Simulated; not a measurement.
**Hydrogen shift through a shuttle**

Start structure (CH4O3, singlet), relaxed at PBE0-D4/def2-TZVP:

| atom | x (Å) | y (Å) | z (Å) |
| --- | --- | --- | --- |
| H1 | -0.8430 | -0.2430 | 0.3964 |
| O2 | -0.6440 | -1.1560 | 0.0582 |
| C3 | 0.4687 | -1.0994 | -0.6411 |
| H4 | 0.7371 | -2.0874 | -1.0403 |
| O5 | 1.1322 | -0.1096 | -0.8372 |
| H6 | 0.1819 | 1.3537 | 0.0702 |
| O7 | -0.6383 | 1.4619 | 0.5825 |
| H8 | -0.3946 | 1.8799 | 1.4114 |

The step: CH₂O₂ ([O][CH][OH]) + H₂O → CH₂O₂ ([O][CH][OH]) + H₂O; bonds formed: H1–O7, O5–H6; bonds broken: H1–O2, H6–O7. Basis: def2-TZVPP and def2-QZVPP; cores frozen in the correlated methods. Extrapolation: Hartree–Fock as exp(−7.88 √X), correlation as X^−2.97. Energies below are by CCSD(T) at an estimated basis limit (MP2 extrapolated from triple and quadruple zeta, plus CCSD(T) − MP2 in triple zeta).

(1) What are the electronic barrier and the energy of the step, from the start structure to the end structure? (Judge from chemistry; the value comes from the calculation.)

No T1 diagnostic of these runs exceeds 0.016.

## Answers

(1) Computed: Barrier 64.5 kJ/mol; step energy 0.0 kJ/mol (both ends alike: a degenerate step); reverse barrier, their difference, 64.5 kJ/mol. Barrier and step energy count from the start structure, the reverse barrier from the end structure.

The saddle point: One imaginary mode of 1360i cm⁻¹.
| pair | start (Å) | saddle (Å) | end (Å) |
| --- | --- | --- | --- |
| H1–O7 | 1.73 | 1.15 | 0.97 |
| O5–H6 | 1.97 | 1.29 | 0.99 |
| H1–O2 | 0.99 | 1.29 | 1.97 |
| H6–O7 | 0.97 | 1.15 | 1.73 |

Zero-point energy (harmonic, PBE0-D4): ZPE is 156.5 kJ/mol at the start and 144.5 kJ/mol at the saddle, so the barrier goes from 64.5 to 52.4 kJ/mol.

Labels in which every atom is bracketed show which atoms are joined, not bond orders.

For scale, one of the runs: CCSD(T)/def2-TZVPP, 180 basis functions, launched by `dft run in.yaml --threads 2 --pin off --events-out ev --progress --plain --max-ram 4352MiB`. Time: 20 s of wall clock on 2 CPU threads; the host was shared. Peak host memory: 2 GiB.
